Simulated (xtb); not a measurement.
# One shape, several levels: C3H4NS− (SMILES C=NC(=C)[S-])

Wanted: a comparison of 3 runs (GFN2-xTB, GFN0-xTB, GFN1-xTB) of C3H4NS−. 

The results are computed with xtb 6.7.1.

2 further runs of the same task are left out: 2 set aside as unsound or not needed.

## (1) The molecule

C3H4NS− has 9 atoms, charge -1, and is taken as a singlet. As SMILES, `C=NC(=C)[S-]`. Geometry: relaxed at GFN2-xTB. This is one conformer, not always the lowest.

Bond lengths: C1–N2 1.258 Å, N2–C3 1.403 Å, C3–C4 1.353 Å, C3–S5 1.715 Å, C1–H6 1.086 Å, C1–H7 1.095 Å, C4–H8 1.077 Å, C4–H9 1.079 Å. Angles: C1–N2–C3 120.8°, N2–C3–C4 114.3°, N2–C3–S5 121.8°, C4–C3–S5 123.9°, N2–C1–H6 118.6°, N2–C1–H7 123.9°, C3–C4–H8 121.3°, C3–C4–H9 120.7°, H6–C1–H7 117.5°, H8–C4–H9 118.0°. A long bond or contact: C1–S5 2.974 Å.

## (2) Energy and forces at GFN2-xTB (run 1)

xtb.inp

```
$chrg -1
$spin 0
$end
```

input.xyz

```xyz
9

C     -0.855480     1.153040     1.035160
N     -0.025070     0.237320     0.803890
C      0.143770    -0.268640    -0.493440
C      1.061390    -1.258730    -0.590360
S     -0.754180     0.337810    -1.823160
H     -0.957270     1.518100     2.052550
H     -1.488530     1.610620     0.268010
H      1.279180    -1.728470    -1.534510
H      1.596190    -1.601050     0.281860
```

Started as:

```console
$ xtb input.xyz --json -I xtb.inp --gfn 2 --grad | tee out.txt
```

The program printed:

```text
* xtb version 6.7.1
[...]
          :  # basis functions                  30          :
[...]
          :  # electrons                        28          :
[...]
          :  Hamiltonian                  GFN2-xTB          :
[...]
          :  net charge                         -1          :
          :  unpaired electrons                  0          :
[...]
   *** convergence criteria satisfied after 13 iterations ***
[...]
         ::                     SUMMARY                     ::
         :::::::::::::::::::::::::::::::::::::::::::::::::::::
         :: total energy             -14.790156832525 Eh    ::
         :: gradient norm              0.000727547738 Eh/a0 ::
         :: HOMO-LUMO gap              0.978744202456 eV    ::
         ::.................................................::
         :: SCC energy               -14.980189768105 Eh    ::
         :: -> isotropic ES            0.131386989462 Eh    ::
         :: -> anisotropic ES          0.005454339420 Eh    ::
         :: -> anisotropic XC          0.014710812423 Eh    ::
         :: -> dispersion             -0.006567671859 Eh    ::
         :: repulsion energy           0.190032935581 Eh    ::
         :: add. restraining           0.000000000000 Eh    ::
         :: total charge              -0.999999999959 e     ::
         :::::::::::::::::::::::::::::::::::::::::::::::::::::
[...]
        14        2.0000           -0.1292240              -3.5164 (HOMO)
        15                         -0.0932558              -2.5376 (LUMO)
[...]
     #   Z          covCN         q      C6AA      α(0)
     1   6 C        2.809     0.047    26.936     8.503
     2   7 N        1.864    -0.249    27.339     7.750
     3   6 C        2.911     0.151    24.730     8.154
     4   6 C        2.907    -0.135    31.449     9.196
     5  16 S        1.056    -0.773   175.559    22.409
     6   1 H        0.925    -0.018     3.394     2.881
     7   1 H        0.924     0.013     2.846     2.638
     8   1 H        0.926    -0.011     3.251     2.819
     9   1 H        0.926    -0.025     3.521     2.934
[...]
molecular dipole:
                 x           y           z       tot (Debye)
 q only:        0.705      -0.163       2.341
   full:        0.744      -0.159       2.533       6.722
molecular quadrupole (traceless):
[...]
          | TOTAL ENERGY              -14.790156832525 Eh   |
          | GRADIENT NORM               0.000727547738 Eh/α |
          | HOMO-LUMO GAP               0.978744202456 eV   |
           -------------------------------------------------
[...]
```

Standard error:

```text
normal termination of xtb
```

Wall time 0.047 s (1 thread of Intel Xeon Platinum 8259CL at 2.50GHz (Skylake/Cascade Lake), shared host).

## (3) Energy and gradient at GFN0-xTB (run 2)

.CHRG

```
-1
```

.UHF

```
0
```

struc.xyz

```xyz
9
C3H4NS
C     -0.85548000     1.15304000     1.03516000
N     -0.02507000     0.23732000     0.80389000
C      0.14377000    -0.26864000    -0.49344000
C      1.06139000    -1.25873000    -0.59036000
S     -0.75418000     0.33781000    -1.82316000
H     -0.95727000     1.51810000     2.05255000
H     -1.48853000     1.61062000     0.26801000
H      1.27918000    -1.72847000    -1.53451000
H      1.59619000    -1.60105000     0.28186000
```

Started as:

```console
$ xtb --gfn 0 --grad --parallel 1 -- struc.xyz > run.log 2> xtb.err
```

The program printed:

```text
* xtb version 6.7.1
[...]
          :  # basis functions                  34          :
[...]
          :  # electrons                        28          :
[...]
 Zeroth order Hamiltonian       ...        0 min,  0.000 sec ( 13.643%)
[...]
         ::                     SUMMARY                     ::
         :::::::::::::::::::::::::::::::::::::::::::::::::::::
         :: total energy             -16.214051039614 Eh    ::
         :: gradient norm              0.046164091141 Eh/a0 ::
         :: HOMO-LUMO gap              2.553314963970 eV    ::
         ::.................................................::
         :: H0 energy                -15.179973686817 Eh    ::
         :: repulsion energy           0.192397377808 Eh    ::
         :: electrostat energy        -1.200178056287 Eh    ::
         :: -> Gsolv                   0.000000000000 Eh    ::
         ::    -> Gsasa                0.000000000000 Eh    ::
         ::    -> Gshift               0.000000000000 Eh    ::
         :: dispersion energy         -0.002929788371 Eh    ::
         :: short-range corr.         -0.023366885946 Eh    ::
         :: add. restraining           0.000000000000 Eh    ::
         :: total charge              -1.000000000000 e     ::
         :::::::::::::::::::::::::::::::::::::::::::::::::::::
[...]
        14        2.0000           -0.3952712             -10.7559 (HOMO)
        15                         -0.3014386              -8.2026 (LUMO)
[...]
     #   Z          covCN         q      C6AA      α(0)
     1   6 C        2.809     0.100    27.204     8.518
     2   7 N        1.864    -0.834    46.900    10.189
     3   6 C        2.911     0.484    20.040     7.317
     4   6 C        2.907    -0.511    46.402    11.134
     5  16 S        1.056    -0.401   156.431    21.157
     6   1 H        0.925    -0.021     3.444     2.902
     7   1 H        0.924    -0.000     3.062     2.736
     8   1 H        0.926     0.064     2.149     2.293
     9   1 H        0.926     0.118     1.633     1.998
[...]
          | TOTAL ENERGY              -16.214051039614 Eh   |
          | GRADIENT NORM               0.046164091141 Eh/α |
          | HOMO-LUMO GAP               2.553314963970 eV   |
           -------------------------------------------------
[...]
```

Standard error:

```text
normal termination of xtb
```

Wall time 0.043 s (1 thread of Intel Xeon Platinum 8259CL at 2.50GHz (Skylake/Cascade Lake), shared host).

## (4) Energy and gradient at GFN1-xTB (run 3)

input.inp

```
$chrg -1
$spin 0
$end
```

input.xyz

```xyz
9

C     -0.85548     1.15304     1.03516
N     -0.02507     0.23732     0.80389
C      0.14377    -0.26864    -0.49344
C      1.06139    -1.25873    -0.59036
S     -0.75418     0.33781    -1.82316
H     -0.95727     1.51810     2.05255
H     -1.48853     1.61062     0.26801
H      1.27918    -1.72847    -1.53451
H      1.59619    -1.60105     0.28186
```

Started as:

```console
$ xtb input.xyz --gfn 1 --json --grad -I input.inp | tee run.log
```

The program printed:

```text
* xtb version 6.7.1
[...]
          :  # basis functions                  34          :
[...]
          :  # electrons                        28          :
[...]
          :  Hamiltonian                  GFN1-xTB          :
[...]
          :  net charge                         -1          :
          :  unpaired electrons                  0          :
[...]
   *** convergence criteria satisfied after 11 iterations ***
[...]
         ::                     SUMMARY                     ::
         :::::::::::::::::::::::::::::::::::::::::::::::::::::
         :: total energy             -15.516765824474 Eh    ::
         :: gradient norm              0.035657360432 Eh/a0 ::
         :: HOMO-LUMO gap              1.103903669807 eV    ::
         ::.................................................::
         :: SCC energy               -15.697155668323 Eh    ::
         :: -> electrostatic           0.148509511867 Eh    ::
         :: repulsion energy           0.183706025989 Eh    ::
         :: dispersion energy         -0.003316182140 Eh    ::
         :: halogen bond corr.         0.000000000000 Eh    ::
         :: add. restraining           0.000000000000 Eh    ::
         :: total charge              -0.999999999630 e     ::
         :::::::::::::::::::::::::::::::::::::::::::::::::::::
[...]
        14        2.0000           -0.1270779              -3.4580 (HOMO)
        15                         -0.0865102              -2.3541 (LUMO)
[...]
     #   Z sym  total        # sym  WBO       # sym  WBO       # sym  WBO
 ---------------------------------------------------------------------------
     1   6 C    3.979 --     2 N    1.895     6 H    0.980     7 H    0.950
                             4 C    0.104
     2   7 N    3.033 --     1 C    1.895     3 C    1.032
     3   6 C    3.934 --     4 C    1.618     5 S    1.251     2 N    1.032
     4   6 C    3.925 --     3 C    1.618     8 H    0.985     9 H    0.981
                             5 S    0.228     1 C    0.104
     5  16 S    1.667 --     3 C    1.251     4 C    0.228
     6   1 H    1.034 --     1 C    0.980
     7   1 H    1.072 --     1 C    0.950
     8   1 H    1.027 --     4 C    0.985
     9   1 H    1.015 --     4 C    0.981
 ---------------------------------------------------------------------------
[...]
          | TOTAL ENERGY              -15.516765824474 Eh   |
          | GRADIENT NORM               0.035657360432 Eh/α |
          | HOMO-LUMO GAP               1.103903669807 eV   |
           -------------------------------------------------
[...]
```

Standard error:

```text
normal termination of xtb
```

It took 0.047 s on 1 thread of Intel Xeon Platinum 8259CL at 2.50GHz (Skylake/Cascade Lake), shared host.

## (5) All runs side by side

```csv
run,level,energy (Eh),HOMO energy (eV),LUMO energy (eV),HOMO–LUMO gap (eV),wall time
1,GFN2-xTB,-14.790157,-3.52,-2.54,0.98,0.047 s
2,GFN0-xTB,-16.214051,-10.76,-8.20,2.55,0.043 s
3,GFN1-xTB,-15.516766,-3.46,-2.35,1.10,0.047 s
```

## (6) Outcome

| quantity | value |
| --- | --- |
| run 3: total energy | -15.51677 Eh |
| run 3: HOMO energy | -3.46 eV |
| run 3: LUMO energy | -2.35 eV |
| run 3: HOMO–LUMO gap | 1.10 eV |
| run 3: dispersion energy | -8.71 kJ/mol |
| run 3: largest force on an atom | 1.368 eV/Å |

What this shows: The HOMO–LUMO gap runs from 0.98 eV (GFN2-xTB) to 2.55 eV (GFN0-xTB). Force-field and semi-empirical energies have zeros of their own, so their totals don't compare. All runs together took 0.14 s, the longest 0.047 s.
